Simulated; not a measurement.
Reaction: CH2O2 (SMILES OC=O) → CHO2 (SMILES [C](O)=O, doublet) + H (doublet) (the C-H bond breaks)
Each species at its own B3LYP-D3(BJ)/def2-TZVP minimum, one conformer. In both the acid and the radical the OH hydrogen points towards the other oxygen. This is the acid's lowest conformer but not the radical's: trans-HOCO lies slightly lower, so the bond energy here is to cis-HOCO and slightly above that to the radical's ground state.

Total energies in hartree. Radicals and triplets start from unrestricted determinants; spin-orbit coupling is neglected. Cores are frozen in correlated methods. No relativity. For partners of very few electrons the exact lower level stands in for a higher one.

```csv
species,HF/cc-pVTZ,CCSD(T)/cc-pVTZ,HF/cc-pVQZ,CCSD(T)/cc-pVQZ,CCSD(T)/cc-pVDZ,CCSDT(Q)/cc-pVDZ
1: CH2O2 (SMILES O=CO),-188.84121,-189.50180,-188.85603,-189.56158,-189.30834,-189.31046
"2: CHO2 (SMILES O=[C]O, doublet)",-188.20541,-188.83361,-188.22020,-188.89190,-188.64758,-188.65005
3: H (doublet),-0.49981,-0.49981,-0.49995,-0.49995,-0.49928,-0.49928
```

Problem. Work out the bond dissociation energy (electronic) in kcal/mol: take Hartree-Fock from cc-pVQZ, extrapolate the CCSD(T) correlation energy as X^-3 (X = 3, 4), and add CCSDT(Q) - CCSD(T) in cc-pVDZ. 1 hartree = 627.51 kcal/mol.

Solution. 
Species 1: correlation (64·(-0.70555) - 27·(-0.66059))/37 = -0.73836; step -0.00212; E1 = -188.85603 + (-0.73836) + (-0.00212) = -189.59651
Species 2: correlation (64·(-0.67170) - 27·(-0.62820))/37 = -0.70344; step -0.00247; E2 = -188.22020 + (-0.70344) + (-0.00247) = -188.92611
Species 3: correlation (64·(0.00000) - 27·(0.00000))/37 = 0.00000; step +0.00000; E3 = -0.49995 + (0.00000) + (+0.00000) = -0.49995
-1·E1 +1·E2 +1·E3 = 0.17045 hartree = 107.0 kcal/mol.
